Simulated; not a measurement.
# 1,1-elimination

Start structure (CH₅ClSi, closed shell), relaxed at PBE0-D4/def2-TZVP:

Si1  (-0.475, 0.703, -0.081)
C2  (0.452, -0.904, -0.005)
H3  (-0.537, 1.231, -1.466)
H4  (-1.850, 0.565, 0.458)
Cl5  (0.492, 2.116, 1.068)
H6  (1.468, -0.783, -0.385)
H7  (-0.057, -1.658, -0.612)
H8  (0.508, -1.269, 1.023)
(Å)

The step: CH₅ClSi ([CH3][SiH2][Cl]) → SiHCl ([SiH][Cl]) + CH₄; bonds formed: C2–H3; bonds broken: Si1–C2, Si1–H3. Program: an electronic-structure code. Basis: def2-TZVPP and def2-QZVPP. Cores are frozen in the correlated methods. Extrapolation: Hartree–Fock as exp(−7.88 √X), correlation as X^−2.97. Energies below are by CCSD(T) at an estimated basis limit (MP2 extrapolated from triple and quadruple zeta, plus CCSD(T) − MP2 in triple zeta).

Question: What are the electronic barrier and the energy of the step, from the start structure to the end structure? (Judge from chemistry; the value comes from the calculation.)

Answer: By the calculation: Barrier 76.96 kcal/mol; step energy 45.67 kcal/mol (uphill); reverse barrier, their difference, 31.29 kcal/mol. Barrier and step energy count from the start structure, the reverse barrier from the end structure.

The saddle point: One imaginary mode of 1271i cm⁻¹.
| pair | start (Å) | saddle (Å) | end (Å) |
| --- | --- | --- | --- |
| C2–H3 | 2.77 | 1.56 | 1.10 |
| Si1–C2 | 1.86 | 2.21 | 3.13 |
| Si1–H3 | 1.48 | 1.50 | 2.44 |

Zero-point energy (harmonic, PBE0-D4): ZPE is 34.67 kcal/mol at the start and 32.86 kcal/mol at the saddle, so the barrier goes from 76.96 to 75.16 kcal/mol.

First-order rate constant out of the start structure at 298 K by transition-state theory, with harmonic vibrational free energies alone and no tunnelling: ΔA‡ = 75.05 kcal/mol, so k = (kB T/h) exp(−ΔA‡/kB T) ≈ 10^-42 s⁻¹ (an order of magnitude at best: rotation, the number of equivalent paths and anharmonicity are left out).

The T1 diagnostic stays at or below 0.013. The restricted Hartree–Fock reference is unstable towards an unrestricted one at one or more of these structures.

Losses and insertions of silylenes and their heavier kin drive the gas-phase chemistry of silicon and germanium vapour deposition.

Labels in which every atom is bracketed show which atoms are joined, not bond orders.

For scale, one of the runs: CCSD(T)/def2-TZVPP, 185 basis functions, launched by `dft run in.yaml --threads 2 --pin off --events-out ev --progress --plain --max-ram 4352MiB`. Time: 37 s of wall clock on 2 CPU threads of an Arm Neoverse V1; the host was shared. Peak host memory: 1.7 GiB.
